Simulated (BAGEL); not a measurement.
# C3H4FN (SMILES N#CCCF) at HF/def2-SVP (density fitting with qzvpp-jkfit)

Aim: the energy change on altering one bond length of C3H4FN at HF/def2-SVP (density fitting with qzvpp-jkfit), from 2 runs. 

Program for the calculation: BAGEL 1.2.2.

25 further runs of the same task are left out: 2 that didn't finish, 23 set aside as unsound or not needed.

## (1) The molecule

The species is C3H4FN (9 atoms), meant as a singlet with charge 0. As SMILES, `N#CCCF`. Geometry: relaxed at GFN2-xTB. This is one conformer, not always the lowest.

Bond lengths: N1–C2 1.142 Å, C2–C3 1.440 Å, C3–C4 1.530 Å, C4–F5 1.370 Å, C3–H6 1.094 Å, C3–H7 1.094 Å, C4–H8 1.095 Å, C4–H9 1.095 Å. Some angles: N1–C2–C3 179.7°, C2–C3–C4 110.7°, C3–C4–F5 109.4°, C2–C3–H6 109.1°, C2–C3–H7 109.1°, C4–C3–H6 109.7°, C4–C3–H7 109.7°, C3–C4–H8 111.5°, C3–C4–H9 111.5°, F5–C4–H8 107.1°.

## (2) A single-point energy at HF/def2-SVP (density fitting with qzvpp-jkfit)

The input, hf.json:

```json
{ "bagel": [

{
  "title": "molecule",
  "basis": "svp",
  "df_basis": "qzvpp-jkfit",
  "angstrom": "true",
  "geometry": [
    { "atom": "N", "xyz": [   -1.148140,    1.962970,    1.293650 ] },
    { "atom": "C", "xyz": [   -0.476170,    1.103940,    0.954330 ] },
    { "atom": "C", "xyz": [    0.368960,    0.021630,    0.519890 ] },
    { "atom": "C", "xyz": [   -0.085650,   -0.507720,   -0.841540 ] },
    { "atom": "F", "xyz": [    0.736810,   -1.532580,   -1.227670 ] },
    { "atom": "H", "xyz": [    1.400560,    0.379370,    0.451330 ] },
    { "atom": "H", "xyz": [    0.328700,   -0.782560,    1.260780 ] },
    { "atom": "H", "xyz": [   -1.103020,   -0.910350,   -0.796110 ] },
    { "atom": "H", "xyz": [   -0.022050,    0.265290,   -1.614670 ] }
  ]
},
{
  "title": "hf"
},
{
  "title": "print",
  "file": "orbitals.molden",
  "orbitals": "true"
}

]}
```

Command:

```sh
$ BAGEL_NUM_THREADS=1 BAGEL hf.json > hf.out
```

Output:

```text
* using 1 threads per process

  ===============================================================
  ===============================================================

  *** Geometry ***

  { "atom" : "N", "xyz" : [     -2.169670,      3.709476,      2.444644 ] },
  { "atom" : "C", "xyz" : [     -0.899831,      2.086144,      1.803422 ] },
  { "atom" : "C", "xyz" : [      0.697233,      0.040875,      0.982450 ] },
  { "atom" : "C", "xyz" : [     -0.161855,     -0.959452,     -1.590280 ] },
  { "atom" : "F", "xyz" : [      1.392369,     -2.896156,     -2.319960 ] },
  { "atom" : "H", "xyz" : [      2.646675,      0.716905,      0.852890 ] },
  { "atom" : "H", "xyz" : [      0.621153,     -1.478824,      2.382529 ] },
  { "atom" : "H", "xyz" : [     -2.084406,     -1.720312,     -1.504430 ] },
  { "atom" : "H", "xyz" : [     -0.041668,      0.501325,     -3.051284 ] },

  Number of auxiliary basis functions:      451

  Since a DF basis is specified, we compute 2- and 3-index integrals:
    o Being stored without compression. Storage requirement is 0.029 GB

  Number of basis functions:       90
  Number of electrons      :       38

    * METHOD: MOLECULE                             0.21

  *** RHF ***

  === Nuclear Repulsion ===
   152.9597143854

      * DIIS with orbital gradients will be used.

  === RHF iteration (svp) ===
      0       -269.39981606          0.01633574           0.06
      1       -269.51734557          0.01247839           0.05
      2       -269.59390967          0.00222031           0.05
      3       -269.59693183          0.00088687           0.05
      4       -269.59740025          0.00017649           0.05
      5       -269.59742576          0.00007007           0.05
      6       -269.59742976          0.00001922           0.05
      7       -269.59743017          0.00000664           0.05
      8       -269.59743020          0.00000343           0.05
      9       -269.59743020          0.00000110           0.05
     10       -269.59743021          0.00000060           0.05
     11       -269.59743021          0.00000031           0.05
     12       -269.59743021          0.00000015           0.05
     13       -269.59743021          0.00000005           0.05
     14       -269.59743021          0.00000002           0.05
     15       -269.59743021          0.00000001           0.05
     16       -269.59743021          0.00000000           0.05
    * SCF iteration converged.

    * Permanent dipole moment:
           (   -0.428765,     0.569722,     0.245186) a.u.

    * METHOD: HF                                   1.04

    * METHOD: PRINT                                0.02

  ===============================================================
```

Wall time 1.4 s (1 thread of Arm Neoverse V1, shared host); peak memory 0.12 GiB.

## (3) The distorted shape

The input, input.json:

```json
{ "bagel" : [

{
  "title" : "molecule",
  "basis" : "svp",
  "df_basis" : "qzvpp-jkfit",
  "angstrom" : true,
  "geometry" : [
    { "atom" : "N", "xyz" : [      -1.271527,       2.116722,       1.351578 ] },
    { "atom" : "C", "xyz" : [      -0.599557,       1.257692,       1.012258 ] },
    { "atom" : "C", "xyz" : [       0.245573,       0.175382,       0.577818 ] },
    { "atom" : "C", "xyz" : [      -0.209037,      -0.353968,      -0.783612 ] },
    { "atom" : "F", "xyz" : [       0.736810,      -1.532580,      -1.227670 ] },
    { "atom" : "H", "xyz" : [       1.277173,       0.533122,       0.509258 ] },
    { "atom" : "H", "xyz" : [       0.205313,      -0.628808,       1.318708 ] },
    { "atom" : "H", "xyz" : [      -1.226407,      -0.756598,      -0.738182 ] },
    { "atom" : "H", "xyz" : [      -0.145437,       0.419042,      -1.556742 ] }
  ]
},

{ "title" : "hf" },

{ "title" : "print", "file" : "orbitals.molden", "orbitals" : true }

]}
```

Command:

```sh
$ BAGEL_NUM_THREADS=1 BAGEL input.json > input.out
```

Output:

```text
* using 1 threads per process

  ===============================================================
  ===============================================================

  *** Geometry ***

  { "atom" : "N", "xyz" : [     -2.402838,      4.000025,      2.554112 ] },
  { "atom" : "C", "xyz" : [     -1.132999,      2.376693,      1.912890 ] },
  { "atom" : "C", "xyz" : [      0.464066,      0.331424,      1.091918 ] },
  { "atom" : "C", "xyz" : [     -0.395023,     -0.668903,     -1.480812 ] },
  { "atom" : "F", "xyz" : [      1.392369,     -2.896156,     -2.319960 ] },
  { "atom" : "H", "xyz" : [      2.413507,      1.007455,      0.962358 ] },
  { "atom" : "H", "xyz" : [      0.387985,     -1.188275,      2.491997 ] },
  { "atom" : "H", "xyz" : [     -2.317573,     -1.429763,     -1.394962 ] },
  { "atom" : "H", "xyz" : [     -0.274836,      0.791875,     -2.941816 ] },

  Number of auxiliary basis functions:      451

  Since a DF basis is specified, we compute 2- and 3-index integrals:
    o Being stored without compression. Storage requirement is 0.029 GB

  Number of basis functions:       90
  Number of electrons      :       38

    * METHOD: MOLECULE                             0.21

  *** RHF ***

  === Nuclear Repulsion ===
   148.2227129182

      * DIIS with orbital gradients will be used.

  === RHF iteration (svp) ===
      0       -269.34701431          0.01755435           0.05
      1       -269.46699539          0.01410760           0.05
      2       -269.56863411          0.00216240           0.06
      3       -269.57177173          0.00090297           0.05
      4       -269.57225118          0.00021343           0.05
      5       -269.57228749          0.00008300           0.05
      6       -269.57229348          0.00002362           0.05
      7       -269.57229418          0.00000812           0.05
      8       -269.57229423          0.00000466           0.05
      9       -269.57229424          0.00000137           0.06
     10       -269.57229424          0.00000070           0.05
     11       -269.57229424          0.00000034           0.05
     12       -269.57229424          0.00000018           0.05
     13       -269.57229424          0.00000008           0.05
     14       -269.57229424          0.00000004           0.05
     15       -269.57229424          0.00000002           0.05
     16       -269.57229424          0.00000001           0.05
    * SCF iteration converged.

    * Permanent dipole moment:
           (   -0.197878,     0.247855,     0.087873) a.u.

    * METHOD: HF                                   1.05

    * METHOD: PRINT                                0.02

  ===============================================================
```

It took 1.4 s on 1 thread of Arm Neoverse V1, shared host; peak memory 0.12 GiB.

## (4) Results

At HF/def2-SVP (density fitting with qzvpp-jkfit):

| quantity | value |
| --- | --- |
| first shape: total energy | -269.59743 Eh |
| first shape: dipole moment | 1.92 D |
| first shape: HOMO energy | -12.97 eV |
| first shape: LUMO energy | 4.23 eV |
| first shape: HOMO–LUMO gap | 17.20 eV |
| distorted shape: total energy | -269.57229 Eh |
| distorted shape: dipole moment | 0.84 D |
| distorted shape: HOMO energy | -13.19 eV |
| distorted shape: LUMO energy | 3.89 eV |
| distorted shape: HOMO–LUMO gap | 17.08 eV |
| energy change with the C4–F5 bond stretched from 1.370 to 1.575 Å | 0.684 eV |

With the C4–F5 bond stretched from 1.370 to 1.575 Å the energy rises by 0.68 eV (66.0 kJ/mol). The first shape isn't relaxed at this level, so the change isn't measured from a minimum.
